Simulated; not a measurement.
Input file for the program: R-PBE/def2-TZVPPD on H2S (SMILES S) with ghost functions, monomers drawn apart or pushed together. Files ending in .json are basis or fitting sets from the Basis Set Exchange.

Input:
```yaml
crystal:
  periodic: [false, false, false]
  atoms:
    - {symbol: S, position_ang: [-1.99326862, -0.38723822, -0.43804603]}
    - {symbol: H, position_ang: [-1.26360320, 0.64389455, -0.89302091]}
    - {symbol: H, position_ang: [-0.90949051, -1.01259155, 0.05505483]}
basis:
  gaussian:
    orbitals: def2-TZVPPD.json
    ghost_atoms:
      - {symbol: C, position_ang: [-0.13926150, -0.20773386, 3.40342576]}
      - {symbol: Cl, position_ang: [1.02210951, -1.23963336, 2.49681627]}
      - {symbol: H, position_ang: [-0.53388231, -0.79115250, 4.22945333]}
      - {symbol: H, position_ang: [0.39799281, 0.66180871, 3.76905806]}
      - {symbol: H, position_ang: [-0.93153070, 0.08280027, 2.71967182]}
hamiltonian:
  xc: {name: PBE}
scf: {lower_state_search: off}
```

The head of its log:

```
WARN dft: RAYON_NUM_THREADS=1 ignored (pool sized by the plan → 1); use --threads N
Functional definition: PBE
these checks for a lower state are left out or cut short: stability, starts, cluster_reference, orbital_swaps, neighbouring_geometries, increment
integrals: 0.14 GiB planned
1071 factors; their error is unknown
mean field: 0.91 GiB planned
mean field evaluation 1: about -10862.7987 eV, gradient 1.6e1 eV
mean field evaluation 2: about -10862.7229 eV, gradient 1.9e1 eV
```

Task: What total energy does the run end on?

Result: -399.2293 hartree.
